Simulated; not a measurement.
We consider bcc Nb, described by HSE06 (PAW).

The geometries come from r²SCAN and were not relaxed again under HSE06, which leaves forces of up to 0.35 eV/Å on the slab's atoms. The unreconstructed slab of the (111) face has 12 atoms, two equal faces of 18.914 Å² each and an energy of -54644.9059 eV. A bulk cell of 3 atoms with the same orientation and in-plane k mesh has -13662.7057 eV. Energies are extrapolated to zero smearing.

Numerical settings: plane-wave cutoff 500 eV, 6×6×1 k mesh (along the axes of the cell as run), Fermi–Dirac smearing 0.1 eV, scalar-relativistic PAW data made under PBE.

Worked out: γ = (E_slab − N E_bulk per atom)/2A = [-54644.9059 − 12 × (-13662.7057/3)]/(2 × 18.914) = 0.1564 eV/Å². With 16.022 J/m² per eV/Å² this is 2.51 J/m², or 2.96 eV per surface cell and face.

Note: exact exchange on metals is sensitive to the k mesh and can open a false gap; the run warned that the count of filled bands differs between k points; the run warned that its SCF threshold was loose for the stress; the run warned that its exchange threshold was loose for the stress.
